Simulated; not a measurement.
## Nudged elastic band run: AlH5O

Input file:

```yaml
crystal:
  periodic: [false, false, false]
  atoms:
    - { symbol: O, position_ang: [-0.149466, -1.134825, -0.099735] }
    - { symbol: Al, position_ang: [0.139963, 0.867559, -0.138113] }
    - { symbol: H, position_ang: [-0.988091, -1.428818, 0.259551] }
    - { symbol: H, position_ang: [0.546574, -1.664297, 0.292643] }
    - { symbol: H, position_ang: [0.320753, 1.176008, -1.680541] }
    - { symbol: H, position_ang: [-1.250535, 1.240437, 0.542225] }
    - { symbol: H, position_ang: [1.442102, 0.875936, 0.77827] }
basis:
  gaussian: { orbitals: def2-SVP }
hamiltonian:
  xc: { name: BHLYP }
neb:
  order_check: false
  images: 5
  f_tol: 0.05
  max_iterations: 10
  initial_path: idpp
  final_atoms:
    - { symbol: O, position_ang: [0.02258458, -1.14205212, 0.09741621] }
    - { symbol: Al, position_ang: [0.19257906, 0.86837705, -0.04016901] }
    - { symbol: H, position_ang: [-0.22505915, -1.58684489, -0.71470588] }
    - { symbol: H, position_ang: [-0.5058774, -1.50384975, 0.81038195] }
    - { symbol: H, position_ang: [0.03186144, 0.9113311, -1.62348058] }
    - { symbol: H, position_ang: [-1.07788418, 1.24150006, 0.84419042] }
    - { symbol: H, position_ang: [1.62309565, 1.14353855, 0.58066689] }
```

Command:

```bash
$ dft run input.yaml --threads 1 --pin off --max-ram 2048MiB --backend cpu --events-out ev --progress --plain --runs-dir out
```

Output, in part (warnings, iteration lines, the closing report on the highest movable image, with atoms numbered from 0):

```
NEB end point (image 0): max|allowed force component| = 6.467e-3 eV/Å (the criterion of neb.relax_end_points is 1.000e-2)
NEB end point (image 6): max|allowed force component| = 1.356e-3 eV/Å (the criterion of neb.relax_end_points is 1.000e-2)
NEB iter   1: max|band force component| = 1.478e-1 eV/Å  barrier→ = 0.0131 eV  barrier← = 0.0128 eV  CI = image 3  Δτ_max = 0.0598 Å  (147 SCF iters)
NEB iter   2: max|band force component| = 7.245e-2 eV/Å  barrier→ = 0.0064 eV  barrier← = 0.0062 eV  CI = image 3  Δτ_max = 0.0324 Å  (109 SCF iters)
NEB iter   3: max|band force component| = 5.407e-2 eV/Å  barrier→ = 0.0052 eV  barrier← = 0.0049 eV  CI = image 3  Δτ_max = 0.0395 Å  (108 SCF iters)
NEB iter   4: max|band force component| = 2.593e-2 eV/Å  barrier→ = 0.0044 eV  barrier← = 0.0042 eV  CI = image 3  Δτ_max = 0.0000 Å  (216 SCF iters)
Total energy: -8720.58043130 eV, -320.4754198287 hartree
Atom 0 at    -0.032923    -1.130378    -0.096499 Å, force     0.001437     0.003705     0.000320 eV/Å
Atom 1 at     0.169978     0.876951    -0.054357 Å, force     0.002174     0.000086     0.000175 eV/Å
Atom 2 at    -0.827807    -1.512131    -0.471809 Å, force    -0.003303    -0.004544     0.002856 eV/Å
Atom 3 at     0.191838    -1.621269     0.695397 Å, force    -0.000457     0.002045     0.000046 eV/Å
Atom 4 at     0.090276     1.152056    -1.614417 Å, force    -0.000701     0.004765    -0.001874 eV/Å
Atom 5 at    -1.107045     1.265736     0.814231 Å, force     0.001231    -0.004285    -0.002892 eV/Å
Atom 6 at     1.576985     0.901036     0.681753 Å, force    -0.000381    -0.001772     0.001369 eV/Å
Dipole moment:    -0.272597    -1.036802     0.123959 e Å
```

It converged. The top lies less than 8 meV above the higher end, about what the thresholds resolve: that end is a shoulder or a very shallow well. Another band between the same ends (5 images) ends at a top of the same energy, where a vibrational analysis finds 1 clearly imaginary mode.

Final band (atoms are numbered from 1 in the order of the input):

```csv
image,path coordinate (Å),energy (kcal/mol),dihedral H3–O1–Al2–H5 (°)
0,0.00,0.0,-119
1,0.35,0.0,-100
2,0.70,0.0,-80
3,1.05,0.1,-60
4,1.39,0.1,-42
5,1.74,0.0,-25
6,2.08,0.0,-8
```

Run time: 73 s on 1 thread of Intel(R) Xeon(R) Processor @ 2.50GHz (Skylake/Cascade Lake), on a shared host, peak memory 0.11 GiB.
